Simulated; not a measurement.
We consider fcc Pd, described by PBE (plane waves, PAW).

A relaxed, unreconstructed slab of the (211) face has 24 atoms, two equal faces of 19.063 Å² each and an energy of -167344.8356 eV. A bulk cell of 6 atoms with the same orientation and in-plane k mesh has -41837.1281 eV. Energies are extrapolated to zero smearing.

Settings: plane-wave cutoff 500 eV, 8×20×1 k mesh (along the axes of the cell as run), Fermi–Dirac smearing 0.1 eV, scalar-relativistic PAW data made under PBE.

Worked out: γ = (E_slab − N E_bulk per atom)/2A = [-167344.8356 − 24 × (-41837.1281/6)]/(2 × 19.063) = 0.0964 eV/Å². With 16.022 J/m² per eV/Å² this is 1.55 J/m², or 1.84 eV per surface cell and face.
